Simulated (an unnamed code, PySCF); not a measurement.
Noncovalent pair: HCl (SMILES Cl) (first 2 atoms) with H2S (SMILES S); geometry from B3LYP-D3(BJ)/def2-TZVP, rigid monomers moved along the line of their centres of mass till H2···S3 is 3.34 Å.
(charge 0, multiplicity 1):
```xyz
5

Cl    -0.2347     0.3158    -0.7019
H     -0.5117     0.4862     0.5567
S     -1.0696     0.6795     3.8469
H      0.2244     0.4449     4.1211
H     -1.3841    -0.6250     3.9099
```

Interaction energies are E(AB) − E(A) − E(B) at the monomers' geometry in the complex; basis-set methods are counterpoise corrected.

Frozen-core correlation. CBS(a, b) extrapolates the correlation energy as X⁻³ and adds the Hartree–Fock energy of set b.

Codes used: the unnamed code with Gaussian orbitals; PySCF for the dispersion terms. Values without a source in brackets are computed.

PBE/def2-TZVPPD gives -1.84 kcal/mol for the interaction energy.

**Question.** How do the other levels lie against it? Give each less PBE: PBE-D3(BJ)/def2-TZVPPD, r2SCAN/def2-TZVPPD, PBE0/def2-TZVPPD, wB97M-V/def2-TZVPPD, MP2/CBS(aug-cc-pV(T+d)Z, aug-cc-pV(Q+d)Z), MP2/CBS(aug-cc-pV(T+d)Z, aug-cc-pV(Q+d)Z) + ΔCCSD(T)/aug-cc-pV(T+d)Z.

**Answer.** PBE-D3(BJ)/def2-TZVPPD -0.36; r2SCAN/def2-TZVPPD 0.10; PBE0/def2-TZVPPD 0.13; wB97M-V/def2-TZVPPD 0.05; MP2/CBS(aug-cc-pV(T+d)Z, aug-cc-pV(Q+d)Z) -0.11; MP2/CBS(aug-cc-pV(T+d)Z, aug-cc-pV(Q+d)Z) + ΔCCSD(T)/aug-cc-pV(T+d)Z 0.02 kcal/mol. 4 of 6 lie above PBE; the widest gap is to PBE-D3(BJ)/def2-TZVPPD.
